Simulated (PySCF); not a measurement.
An unknown gives this computed stick spectrum. Level of theory: TDDFT CAM-B3LYP/def2-SVPD, vertical, gas phase, core orbitals frozen in the response in PySCF 2.14.0, density-fitted response routines. Geometries: PBE0-D3(BJ)/def2-SVP, one conformer each.

```csv
state,E (eV),λ (nm),f
S1,4.98,248.9,0.0034
S2,6.35,195.2,0.591
S3,7.40,167.6,0.0065
S4,7.64,162.3,0.0062
S5,7.74,160.1,0.042
S6,7.77,159.5,0.0013
S7,7.87,157.6,0.0059
S8,8.10,153.0,0.0078
S9,8.13,152.4,0.020
S10,8.14,152.4,0.047
```

Task: Which candidate is it? All have the formula C3H4FN.
A. `[H]/N=C\C=C\F`
B. `C(=C/F)/N=C`
C. `N#CCCF`

Result: A. Its S1 lies at 4.98 eV; the nearest of the others has S1 at 4.53 eV. S1 is HOMO-1→LUMO (92%). Löwdin shares by element: HOMO carbon 61%, nitrogen 22% (atoms not listed hold the other 17%); LUMO carbon 61%, nitrogen 24% (atoms not listed hold the other 15%). At the same level the other candidates give, for their lowest levels:
- `N#CCCF`: 7.62 eV (f 0.000); 7.99 eV (f 0.004); 8.04 eV (f 0.001); 8.98 eV (f 0.011); 9.04 eV (f 0.020); T1 6.28 eV; HOMO -11.17, LUMO 0.92 eV
- `C=N/C=C\F`: 4.53 eV (f 0.001); 5.74 eV (f 0.500); 6.80 eV (f 0.011); 7.55 eV (f 0.000); 7.64 eV (f 0.016); T1 3.21 eV; HOMO -8.50, LUMO -0.27 eV

Shape of the structure used: `[H]/[N:1]=[CH:2]\[CH:3]=[CH:4]\[F:5]`: N1–C2–C3–C4 180°.
Triplets come from the Tamm–Dancoff approximation.

Cost: 3 timed runs behind this (TDDFT CAM-B3LYP/def2-SVPD; inputs of 9 atoms) took 44 to 53 s of wall time each, on one thread (processor not recorded).
